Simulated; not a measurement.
Two isomers of C3H8S2: A = `CSCCS`, B = `CCSSC`.

Program: an electronic-structure code. Geometries: PBE0-D4/def2-TZVP. ΔE: electronic, gas phase. CCSD(T)/CBS is the MP2 limit (def2-TZVPP, def2-QZVPP) plus CCSD(T) − MP2 in def2-TZVPP, frozen cores. DFT in def2-TZVPP. B3LYP here is the variant with VWN-RPA as its local correlation; programs differ in this. Each species was taken in one conformer, which may not be the lowest.

(1) Which is lower in electronic energy at CCSD(T)/CBS, and by how much? (An estimate is asked.)

(2) Give E(B) − E(A) in kcal/mol with HF/def2-TZVPP, PBE-D4, CCSD/def2-TZVPP, CCSD(T)/def2-TZVPP, B3LYP, LDA (SPW92), CCSD(T)/def2-SVP. (An estimate is asked.)

(3) Does the order hold for the free energy at 298.15 K (harmonic terms from PBE0-D4)? (Best estimate.)

Largest T1 diagnostic: 0.011.

Answers

(1) The program gave: B, by 6.7 kcal/mol.

(2) The program gave: HF/def2-TZVPP -7.1, PBE-D4 -8.8, CCSD/def2-TZVPP -5.5, CCSD(T)/def2-TZVPP -5.6, B3LYP -8.8, LDA (SPW92) -7.0, CCSD(T)/def2-SVP -2.5. None reverses the order clearly.

(3) The program gave: Yes: G(B) − G(A) = -5.9 kcal/mol, for one conformer each. Modes under 60 cm⁻¹, often nearly free rotors, make the harmonic entropy too high.

Leaving LDA and LC-ωPBE aside and taking each functional with its dispersion term where it has one, the values, not all of them listed here, spread over 2.4 kcal/mol, from BLYP-D4 to ωB97X-V. LDA lies +2.1 kcal/mol from PBE without D4. In def2-TZVPP, CCSD(T) changes the Hartree–Fock value by +1.4 kcal/mol (the triples alone add −0.2 kcal/mol) and MP2 changes it by +1.2 kcal/mol.

Wall times of runs on species here (13 atoms): BLYP-D4/def2-TZVPP single point (2 runs), 1.1 to 1.4 s each; PBE-D4/def2-TZVPP single point (2 runs), 1.5 to 1.6 s each; CCSD(T)/def2-SVP single point (2 runs), 2.6 to 3.3 s each; wB97X-V/def2-TZVPP single point (2 runs), 4 to 4.5 s each; PBE0-D4/def2-TZVP relaxation (2 runs), 16 s each; PBE0-D4/def2-TZVP vibrational analysis (2 runs), 1.7 to 2 min each. They ran on 4 threads of AMD EPYC 9R45 or Intel Xeon 6975P-C. The hosts were shared, and the program was a development build.
